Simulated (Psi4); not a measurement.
**HNO3 (SMILES O=NOO): HSE06/6-311+G(d,p)**


The results are computed with Psi4 1.11.

2 further runs of the same task are left out: 2 set aside as unsound or not needed.

### 1 The system as given

HNO3: 5 atoms, total charge 0, spin state singlet. SMILES: `O=NOO`. The coordinates come from a PBE0-D4/def2-TZVP relaxation. This is one conformer, not always the lowest.

Bond lengths: O1–N2 1.180 Å, N2–O3 1.353 Å, O3–O4 1.401 Å, O4–H5 0.984 Å. Angles: O1–N2–O3 114.6°, N2–O3–O4 114.1°, O3–O4–H5 101.0°.

### 2 A single-point energy at HSE06/6-311+G(d,p)

job.py

```python
import psi4

psi4.set_memory(1600000000)
psi4.set_num_threads(1)
psi4.set_output_file('run.log', False)

mol = psi4.geometry("""
0 1
O      0.136350    -0.835310     0.979060
N     -0.871770    -0.628300     0.400790
O     -0.775090     0.288530    -0.589000
O      0.508600     0.826880    -0.747550
H      1.001920     0.348200    -0.043280
symmetry c1
no_reorient
no_com
""")

options = {'basis': '6-311+G**', 'reference': 'rks', 'puream': True, 'e_convergence': 1e-09, 'd_convergence': 1e-08, 'scf_type': 'pk', 'dft_radial_points': 99, 'dft_spherical_points': 590}
psi4.set_options(options)

e_tot, wfn = psi4.energy('hse06', return_wfn=True)
print(f'hse06 energy: {e_tot:.10f} Eh')
for k, v in sorted(psi4.core.scalar_variables().items()):
    print(f'{k:45s} {v:18.10f}')
```

Run with:

```
$ python job.py
```

run.log:

```text
[...]
  Running in c1 symmetry.
[...]
  Nuclear repulsion =  124.505206358298807
[...]
  Multiplicity = 1
[...]
  Nalpha       = 16
  Nbeta        = 16
[...]
    Number of basis functions: 94
[...]
   @RKS iter   1:  -280.54891981282753   -2.36483e-01   6.10042e-03 ADIIS/DIIS
[...]
   @RKS iter  12:  -280.65460463004143   -9.09495e-13   2.76394e-09 DIIS
[...]
    Orbital Energies [Eh]
    ---------------------
    Doubly Occupied:
       1A    -19.357901     2A    -19.301272     3A    -19.295938
       4A    -14.579043     5A     -1.318113     6A     -1.193522
       7A     -1.006949     8A     -0.729584     9A     -0.634125
      10A     -0.566179    11A     -0.563597    12A     -0.455285
      13A     -0.450997    14A     -0.450033    15A     -0.331422
      16A     -0.324499
[...]
  @RKS Final Energy:  -280.65460463004143
   => Energetics <=
    Nuclear Repulsion Energy =            124.5052063582988069
    One-Electron Energy =                -631.0294204296139924
    Two-Electron Energy =                 251.1257931965105854
    DFT Exchange-Correlation Energy =     -25.2561837552368260
    Empirical Dispersion Energy =           0.0000000000000000
    VV10 Nonlocal Energy =                  0.0000000000000000
    Total Energy =                       -280.6546046300414332
[...]
 Multipole Moments:
 ------------------------------------------------------------------------------------
     Multipole            Electronic (a.u.)      Nuclear  (a.u.)        Total (a.u.)
 ------------------------------------------------------------------------------------
 L = 1.  Multiply by 2.5417464519 to convert [e a0] to [Debye]
 Dipole X            :         11.9170955          -11.6059231            0.3111725
 Dipole Y            :          3.3323682           -3.4187035           -0.0863353
 Dipole Z            :          0.3882206           -0.1845696            0.2036511
 Magnitude           :                                                    0.3817798
[...]
```

On the terminal:

```text
hse06 energy: -280.6546046300 Eh
CURRENT ENERGY                                   -280.6546046300
CURRENT REFERENCE ENERGY                         -280.6546046300
DD SOLVATION ENERGY                                 0.0000000000
DFT FUNCTIONAL TOTAL ENERGY                      -280.6546046300
DFT TOTAL ENERGY                                 -280.6546046300
DFT VV10 ENERGY                                     0.0000000000
DFT XC ENERGY                                     -25.2561837552
GRID ELECTRONS ALPHA                               15.9999999888
GRID ELECTRONS BETA                                15.9999999888
GRID ELECTRONS TOTAL                               31.9999999776
NUCLEAR REPULSION ENERGY                          124.5052063583
ONE-ELECTRON ENERGY                              -631.0294204296
PCM POLARIZATION ENERGY                             0.0000000000
PE ENERGY                                           0.0000000000
SCF ITERATION ENERGY                             -280.6546046300
SCF ITERATIONS                                     12.0000000000
SCF TOTAL ENERGY                                 -280.6546046300
TWO-ELECTRON ENERGY                               251.1257931965
XC GRID RADIAL POINTS                              99.0000000000
XC GRID SPHERICAL POINTS                          590.0000000000
XC GRID TOTAL POINTS                           283274.0000000000
```

Wall time 24 s (1 thread of Intel Xeon Platinum 8488C (Sapphire Rapids), shared host); peak memory 0.77 GiB.

### 3 The doublet cation: energy and forces at UHSE06/6-311+G(d,p)

job.inp

```
memory 1600 mb

molecule molecule1 {
  1 2
  O      0.136350    -0.835310     0.979060
  N     -0.871770    -0.628300     0.400790
  O     -0.775090     0.288530    -0.589000
  O      0.508600     0.826880    -0.747550
  H      1.001920     0.348200    -0.043280
  units angstrom
  symmetry c1
}

set {
  basis 6-311+G**
  reference uks
  puream true
  e_convergence 1e-09
  d_convergence 1e-08
  scf_type pk
  dft_radial_points 99
  dft_spherical_points 590
  maxiter 100
}

e_tot, wfn = gradient("hse06", return_wfn=True)
oeprop(wfn, "MULLIKEN_CHARGES", "MAYER_INDICES", "WIBERG_LOWDIN_INDICES", title="HSE06")
print_variables()
```

Run with:

```
$ psi4 job.inp job.out -n 1
```

job.out:

```text
[...]
  Running in c1 symmetry.
[...]
  Nuclear repulsion =  124.505206358298807
[...]
  Multiplicity = 2
[...]
  Nalpha       = 16
  Nbeta        = 15
[...]
    Number of basis functions: 94
[...]
   @UKS iter   1:  -280.09844620951327    2.13991e-01   5.70392e-03 DIIS/ADIIS
[...]
   @UKS iter  24:  -280.20530635651903   -1.30740e-12   2.31781e-09 DIIS
[...]
   @S^2 Observed:                7.645153012E-01
[...]
  @UKS Final Energy:  -280.20530635651903
   => Energetics <=
    Nuclear Repulsion Energy =            124.5052063582988069
    One-Electron Energy =                -620.5104573734315636
    Two-Electron Energy =                 240.7183663696149551
    DFT Exchange-Correlation Energy =     -24.9184217110012298
    Empirical Dispersion Energy =           0.0000000000000000
    VV10 Nonlocal Energy =                  0.0000000000000000
    Total Energy =                       -280.2053063565190314
[...]
 Multipole Moments:
 ------------------------------------------------------------------------------------
     Multipole            Electronic (a.u.)      Nuclear  (a.u.)        Total (a.u.)
 ------------------------------------------------------------------------------------
 L = 1.  Multiply by 2.5417464519 to convert [e a0] to [Debye]
 Dipole X            :         -0.9203256            1.1412181            0.2208925
 Dipole Y            :         -0.8515741            0.3893579           -0.4622163
 Dipole Z            :          0.6331816           -0.0412057            0.5919759
 Magnitude           :                                                    0.7828620
[...]
  -Total Gradient:
     Atom            X                  Y                   Z
    ------   -----------------  -----------------  -----------------
       1        0.051261548478     0.017981919967    -0.002398748317
       2       -0.063941972206    -0.035778441249     0.017883580901
       3        0.020640297250     0.023030267555    -0.018572112429
       4        0.008424973325     0.012124910180    -0.010641842965
       5       -0.016362247955    -0.017361841103     0.013740573135
[...]
  Mulliken Charges: (a.u.)
   Center  Symbol    Alpha    Beta     Spin     Total
       1     O     4.15964  3.52487  0.63477  0.31549
       2     N     3.61665  3.33817  0.27848  0.04518
       3     O     3.87017  3.80087  0.06930  0.32896
       4     O     3.99656  3.99222  0.00433  0.01122
       5     H     0.35698  0.34387  0.01311  0.29915
   Total alpha = 16.00000, Total beta = 15.00000, Total charge =  1.00000
  Mayer Bond Indices:
  Total Bond Index:
[...]
```

Run time: 62 s. Hardware: 1 thread of Intel Xeon Platinum 8488C (Sapphire Rapids), shared host; peak memory 0.78 GiB.

### 4 Results

Level: HSE06/6-311+G**.

| quantity | value |
| --- | --- |
| singlet HNO3: total energy | -280.65460 Eh |
| singlet HNO3: dipole moment | 0.97 D |
| singlet HNO3: HOMO energy | -8.83 eV |
| singlet HNO3: LUMO energy | -3.21 eV |
| singlet HNO3: HOMO–LUMO gap | 5.62 eV |
| doublet cation: total energy | -280.20531 Eh |
| doublet cation: HOMO energy (highest over α and β) | -16.84 eV |
| doublet cation: LUMO energy (lowest over α and β) | -15.42 eV |
| doublet cation: ⟨S²⟩ | 0.765 |
| doublet cation: largest force on an atom | 3.878 eV/Å |
| vertical ionisation energy (to the doublet cation) | 12.226 eV |

**Reading.** Removing an electron at fixed nuclei costs 12.23 eV (282 kcal/mol). −ε(HOMO) before ionisation, 8.83 eV, is 3.40 eV below this ionisation energy.
